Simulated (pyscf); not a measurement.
AsH₃ + water (H₂O) -> HO–AsH₂ + hydrogen (H₂) (four-centre exchange; singlet surface; As–H, H–O broken, As–O, H–H formed). PySCF, gas phase, ωB97X-D3(BJ)/def2-SVP geometries. Energies in kJ/mol from the separated reactants.

| level | barrier | reaction energy |
|---|---|---|
| ωB97X-D3(BJ)/def2-TZVP | 257.8 | +46.0 |
| PBE/def2-TZVP | 219.3 | +48.4 |
| r²SCAN/def2-TZVP | 238.1 | +48.1 |
| B3LYP-D3(BJ)/def2-TZVP | 244.4 | +46.1 |
| ωB97M-D3(BJ)/def2-TZVP | (withheld) | +51.1 |
| HF/def2-TZVP | (withheld) | (withheld) |

Q: Complete the blanks.

A: 
- ωB97M-D3(BJ)/def2-TZVP, barrier: 255.5
- HF/def2-TZVP, barrier: 341.0
- HF/def2-TZVP, reaction energy: +58.6

The functionals in the table span 38.5 kJ/mol in this barrier, from PBE to ωB97X-D3(BJ)/def2-TZVP. The same reactants can also swap hydrogen atoms over a lower saddle, which only gives AsH₃ + H₂O back (barrier +214.8 kJ/mol at ωB97M-D3(BJ)/def2-TZVP, against +255.5 kJ/mol here). This is the saddle that the search found; another between the same sides may lie lower. Elements up to Kr have no core potential and no relativistic terms here.
